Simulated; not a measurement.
Debugging a composite energy at a relaxed geometry of HSi (charge -1) (the DFT code, driven from Python).

`composite_hsi.py`
```python
"""A composite energy for HSi(-): DFT geometry, MP2 basis limit, coupled-cluster correction."""

import itertools

import dft as az
from ase.data import atomic_numbers, covalent_radii
import numpy as np

geometry_ang = [
    ("Si", (0.0, 0.0, 0.0)),
    ("H", (0.0, 0.0, 1.535)),
]
molecule = az.Crystal.molecule()
for symbol, xyz in geometry_ang:
    molecule = molecule.atom(symbol, xyz)

job = (
    molecule.calculation()
    .functional("b3lyp")
    .charge(-1)
    .spin("collinear", total=2)
)
symbols = [site.symbol for site in molecule.cartesian_sites]
start = np.array([site.position_ang for site in molecule.cartesian_sites], dtype=float)
summary = job.relax(force_tolerance=0.01, max_steps=30).run(threads=1, backend="cpu").report
end = np.array(summary["positions_ang"])
# pairs closer than 1.2 times the sum of covalent radii, before or after
radius = [covalent_radii[atomic_numbers[s]] for s in symbols]
span = lambda where, i, j: np.linalg.norm(where[i] - where[j])
bonded = [(i, j) for i, j in itertools.combinations(range(len(symbols)), 2) if min(span(start, i, j), span(end, i, j)) < 1.2 * (radius[i] + radius[j])]
print("pair        before    after (A)")
for i, j in bonded:
    print(f"{symbols[i]}{i}-{symbols[j]}{j}".ljust(10), f"{span(start, i, j):8.4f} {span(end, i, j):8.4f}")

minimum = az.Crystal.molecule()
for symbol, place in zip(symbols, end):
    minimum = minimum.atom(symbol, place.tolist())
at_minimum = minimum.calculation().charge(-1).spin("collinear", total=2)
# MP2 extrapolated to the basis limit, plus the small-basis difference CCSD(T) - MP2
level = lambda method, basis: at_minimum.basis(gaussian=basis).correlation(method).run(threads=1, backend="cpu").report
small, large, cluster = level("mp2", "cc-pVDZ"), level("mp2", "cc-pVTZ"), level("ccsd_t", "cc-pVDZ")
corr = lambda each: (each["free_energy_ev"] - each["reference_energy_ev"]) / 27.211386246
mp2_limit = (27 * corr(large) - 8 * corr(small)) / 19
pieces = {"HF / cc-pVTZ": large["reference_energy_ev"] / 27.211386246, "MP2 correlation, DZ-TZ limit": mp2_limit, "CCSD(T) - MP2 / cc-pVDZ": corr(cluster) - corr(small)}
for name, value in pieces.items():
    print(f"{name:32s} {value:14.6f} Ha")
print(f"{'sum':32s} {sum(pieces.values()):14.6f} Ha")
print("T1 diagnostic", round(cluster["correlation"]["coupled_cluster"]["t1_diagnostic"], 4))
```

`python composite_hsi.py` gives:
```text
Traceback (most recent call last):
  File "composite_hsi.py", line 25, in <module>
    summary = job.relax(force_tolerance=0.01, max_steps=30).run(threads=1, backend="cpu").report
              ~~~~~~~~~~~~~~~~~~~~~~~~~~~~~~~~~~~~~~~~~~~~~~~~~^^^^^^^^^^^^^^^^^^^^^^^^^^
  ...
dft.RefusalError: crystal.periodic: [false, false, false] — plane waves serve no molecule in free space; run it in a periodic box (the manual's SCF settings, § Molecules in a box). Leave crystal.periodic out and type crystal.lattice, kpoints, scf.occupations.method, an open shell's moments and, for an ion, output.charged_corrections. Or set basis.gaussian
```
(Library frames cut from the traceback.)

What is wrong, and how is it mended?

The fault: no basis is stated. The correction:

```diff
--- before
+++ after
@@ -18,2 +18,3 @@
     molecule.calculation()
+    .basis(gaussian="def2-SVP")
     .functional("b3lyp")
@@ -24,3 +25,3 @@
 start = np.array([site.position_ang for site in molecule.cartesian_sites], dtype=float)
-summary = job.relax(force_tolerance=0.01, max_steps=30).run(threads=1, backend="cpu").report
+summary = job.relax(force_tolerance=0.01, max_steps=100).run(threads=1, backend="cpu").report
 end = np.array(summary["positions_ang"])
```

With that change:

Running `python composite_hsi.py` prints:
```text
pair        before    after (A)
Si0-H1       1.5350   1.5761
HF / cc-pVTZ                        -289.458438 Ha
MP2 correlation, DZ-TZ limit          -0.103674 Ha
CCSD(T) - MP2 / cc-pVDZ               -0.024140 Ha
sum                                 -289.586252 Ha
T1 diagnostic 0.0197
```

Notes:
- Total energies depend on the basis set; only differences at equal settings carry meaning.
- The sum leaves out core correlation, relativity, the Hartree-Fock basis error and zero-point energy; a DZ-TZ extrapolation is rough.
- The run takes the species as open-shell (spin multiplicity 3), which needn't be its ground state.
- b3lyp holds the VWN-RPA fit, as in Gaussian; the form of ORCA and Turbomole is b3lyp5.
- Inner cores stay frozen, so this is valence correlation.
- For Al to Cl the sets with a tight d function, cc-pV(X+d)Z, are usual.
- The spin state was assumed, and another may lie lower.
- An extrapolation from small basis sets is rough.
- Anions want diffuse functions, which this basis lacks.
- The whole script took 2.5 s on 1 thread of Arm Neoverse V1, with other jobs on the host, peak memory 0.16 GiB.
